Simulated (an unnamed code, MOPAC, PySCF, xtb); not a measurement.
Dimer: CH4 (SMILES C) (first 5 atoms) with C2H4 (SMILES C=C); geometry from B3LYP-D3(BJ)/def2-TZVP, rigid monomers moved along the line of their centres of mass till H2···C6 is 2.72 Å.
(charge 0, multiplicity 1):
```json
[
 {"atom": "C", "x (Å)": "0.0112", "y (Å)": "-0.0139", "z (Å)": "-0.4492"},
 {"atom": "H", "x (Å)": "0.5747", "y (Å)": "0.1408", "z (Å)": "0.4694"},
 {"atom": "H", "x (Å)": "0.5880", "y (Å)": "0.3476", "z (Å)": "-1.2996"},
 {"atom": "H", "x (Å)": "-0.1927", "y (Å)": "-1.0766", "z (Å)": "-0.5752"},
 {"atom": "H", "x (Å)": "-0.9306", "y (Å)": "0.5309", "z (Å)": "-0.3922"},
 {"atom": "C", "x (Å)": "-0.5199", "y (Å)": "0.0172", "z (Å)": "2.9560"},
 {"atom": "C", "x (Å)": "0.5058", "y (Å)": "0.0025", "z (Å)": "3.7941"},
 {"atom": "H", "x (Å)": "-0.9103", "y (Å)": "-0.8923", "z (Å)": "2.5161"},
 {"atom": "H", "x (Å)": "-1.0107", "y (Å)": "0.9401", "z (Å)": "2.6717"},
 {"atom": "H", "x (Å)": "0.8967", "y (Å)": "0.9129", "z (Å)": "4.2323"},
 {"atom": "H", "x (Å)": "0.9972", "y (Å)": "-0.9207", "z (Å)": "4.0769"}
]
```

Monomers are frozen at their geometry in the pair; levels with a basis set take the counterpoise correction. Rows marked so take none.

Cores are frozen in the correlated methods. CBS: X⁻³ extrapolation of the correlation energy, Hartree–Fock from the larger set. Rows in 6-31G* carry no dispersion term and start afresh at each structure (6-31G* with six Cartesian d functions). The state reached by PM3 isn't checked.

Run with the unnamed code with Gaussian orbitals; MOPAC for PM3 (differences of heats of formation); PySCF for 6-31G* rows, the dispersion terms; xtb for the GFN methods.

```json
[
 {"level": "PM3", "interaction energy (kcal/mol)": "-0.32"},
 {"level": "GFN1-xTB", "interaction energy (kcal/mol)": "-0.54"},
 {"level": "HF/aug-cc-pVDZ", "interaction energy (kcal/mol)": "1.35"},
 {"level": "PBE-D4/def2-TZVPPD", "interaction energy (kcal/mol)": "-0.52"},
 {"level": "r2SCAN-D3(BJ)/def2-TZVPPD", "interaction energy (kcal/mol)": "-0.36"},
 {"level": "B3LYP/6-31G* (no counterpoise)", "interaction energy (kcal/mol)": "0.25"},
 {"level": "MP2/aug-cc-pVDZ", "interaction energy (kcal/mol)": "-0.13"},
 {"level": "MP2/CBS(aug-cc-pVDZ, aug-cc-pVTZ)", "interaction energy (kcal/mol)": "(withheld)"},
 {"level": "SCS-MP2/aug-cc-pVTZ", "interaction energy (kcal/mol)": "(withheld)"}
]
```

Task: Some entries are withheld; supply them.

Result: 
- MP2/CBS(aug-cc-pVDZ, aug-cc-pVTZ), interaction energy (kcal/mol): -0.41
- SCS-MP2/aug-cc-pVTZ, interaction energy (kcal/mol): 0.03
